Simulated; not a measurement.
Energy landscape of H₂Si, triplet (an excited state: the ground state is a singlet): symmetric bend, bond length relaxed. Scanned: H-Si-H angle. Other coordinates (Si-H bond length) were minimised at PBE0/def2-TZVP.

Computed with CCSD(T) on UHF/aug-cc-pVQZ, frozen core run with an electronic-structure code.

Scanned values (°): 180, 169.60, 161.60, 153.60, 145.60, 137.60, 129.60, 121.60, 113.60, 105.60, 97.60, 89.60, 81.60, 73.60, 65.60.

**Question.** At which scan points does the profile have its minima and maxima, and how high do they lie?

**Answer.** Lower than their neighbours: 121.60° (0.0 mEh). Higher than their neighbours: 180° (38.5 mEh, end of the scan), 65.60° (58.4 mEh, end of the scan). The whole profile spans 58.4 mEh.

The scan ran from 180.0 to 60.0; the point at 60.0° is left out because the relaxed Si-H bond length jumps there, from 1.52 Å at 65.60° to 1.62 Å.
